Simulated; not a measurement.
**Ga–Al–NH⁺, quartet: the ladder up to UCCSDT(Q)**

Geometry: that of the Ga–Al–NH, triplet, kept fixed.

```xyz
4

Ga    0.0000   -0.1039    2.9699
Al    0.0000    0.0503    0.3815
N     0.0000   -0.3114   -1.2968
H     0.0000    0.3650   -2.0546
```

Basis cc-pVDZ. Correlated methods freeze the noble-gas cores and the filled d shells of p-block atoms, which leaves 11 electrons in 44 orbitals. R marks a restricted (for open shells ROHF) determinant, U an unrestricted one. No spin–orbit coupling is included, and no scalar relativity.

Full CI isn't at hand for all of this; UCCSDT(Q) serves as the reference, and is uncertain by about the last step of the cluster series.

The UHF ⟨S²⟩ is 3.802, the T1 diagnostic (RCCSD) is 0.0440 and the largest doubles amplitude (RCCSD) is 0.061. The T1 diagnostic (UCCSD) is 0.0275.

Task: From what is known of these methods and the diagnostics, rank them by the size of their error in total energy against UCCSDT(Q) in cc-pVDZ, smallest first (an estimate: the text doesn't fix the numbers).
A. UCCSDT
B. UCCSD(T)
C. UCCSD
D. UHF
E. UMP2

Result: A (0.77 mEh), B (2.64 mEh), C (9.90 mEh), E (43.20 mEh), D (237.41 mEh).

All errors are against UCCSDT(Q) in cc-pVDZ. Within each family the higher level lies nearer, as is usual though not guaranteed.

Timing: 101 timed runs behind this (inputs of 4 atoms; 3 unconverged or failed) lasted 2 s to 7.2 min of wall time each (median 24 s), on one thread of Arm Neoverse V1. Among them: CCSD(T)/cc-pVDZ (12 runs), 3.7 s to 2.1 min each; CCSDT(Q)/cc-pVDZ (11 runs), 36 s to 7.2 min each. This isn't a like-for-like benchmark. The hosts were shared, and the program was a development build.
